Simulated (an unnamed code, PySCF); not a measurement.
Molecule: CH$_{6}$NSi, net charge 0, doublet state. It need not be the lowest isomer of its formula. 
Coordinates optimised at B3LYP-D3(BJ)/def2-TZVP (unnamed code):
```
N
H 1 1.0096
C 1 1.4542 2 113.37
H 3 1.0908 1 109.38 2 -175.21
H 3 1.0929 4 107.56 1 -120.24
H 3 1.0956 4 107.79 5 -116.47
Si 1 1.7278 2 117.78 3 158.53
H 7 1.4918 1 106.33 2 39.35
H 7 1.4931 8 110.56 1 -115.40
```
Charge 0, spin multiplicity 2.


Property: enthalpy of formation at 298 K (from the atomisation energy, B3LYP-D3(BJ)/def2-TZVP harmonic zero-point and thermal terms from PySCF, and the atoms' enthalpies of formation in the G2/97 table, which holds older values for B and Si; no spin-orbit terms, and no core term in the frozen-core levels), in kcal/mol. Correlated levels leave the core frozen unless marked. UHF or UKS for open shells. No spin-orbit coupling. Non-relativistic. The coupled-cluster limit lacks core correlation, which all-electron functionals hold. Basis-set limits of correlation are two-point, X^-3; Hartree-Fock from the larger set.

```csv
level,program,enthalpy of formation at 298 K (kcal/mol)
HF/6-31G,unnamed code,282.8
HF/6-31G*,unnamed code,236.1
HF/aug-cc-pV(D+d)Z,unnamed code,235.4
BLYP-D4/def2-TZVPD,unnamed code + dftd4,26.9
PBE0-D3(BJ)/def2-TZVP,unnamed code + dftd3,30.3
r2SCANh-D4/def2-TZVPD,unnamed code + dftd4,32.8
B2PLYP-D4/def2-TZVPD,unnamed code + dftd4,36.2
CCSD/cc-pV(D+d)Z,unnamed code,98.0
CCSD(T)/cc-pV(T+d)Z,unnamed code,50.3
"CCSD(T)/CBS(aug-cc-pV(T+d)Z,aug-cc-pV(Q+d)Z)",unnamed code,30.2
```
